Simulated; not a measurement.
InSe (R3m, No. 160), treated with PBE-D3(BJ) (plane waves, PAW).

Settings: plane-wave cutoff 500 eV, scalar-relativistic PAW data made under PBE.

Computed at the level's own relaxed cell.

**Question.** Predict the volume per atom, lattice constant a and lattice parameter c.

**Answer.** 
- volume per atom: 29.29 Å³/atom
- lattice constant a: 4.037 Å
- lattice parameter c: 24.907 Å

Spin–orbit coupling is not included.

Computed values are for the static lattice.

Cost on a shared machine: about 13 core-minutes (a rough figure).
